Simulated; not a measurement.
Starting geometry of a relaxation: HN, multiplicity 5.

```xyz
2

N      0.5021     0.0106    -0.0207
H     -0.5021    -0.0106     0.0207
```
Charge 0, spin multiplicity 5.

Question: Does this structure survive relaxation with PBE/def2-TZVP, unrestricted, and what comes out?

Answer: After 13 energy evaluations the energy has fallen by 130.0 kcal/mol and it ends as separated N + H (closest contact N1···H2 4.0 Å). Against the intended bonding: No longer counted as bonds: N1–H2 (1.01 → 4.03 Å). The end point (C∞v): shallow minimum of a very loose contact (lowest mode 54 cm⁻¹).

Final geometry:
```xyz
2

N      2.0124     0.0425    -0.0830
H     -2.0124    -0.0425     0.0830
```

At this level the state lies 87.6 kcal/mol above the end found at multiplicity 3. At the end point <S²> = 6.00. Which piece holds the spin is not read from the run. Distances between the pieces and their soft modes are only loosely converged. Bonds are judged by distance (1.2 times the sum of covalent radii, 1.32 for bridging hydrogen, 1.5 where pieces are held stiffly; atoms across a flat four-ring of two O, N, S or halogen bridges, and doubly bridged s-block atoms, are not joined).

The first relaxation and Hessian took very roughly 5 core-seconds.
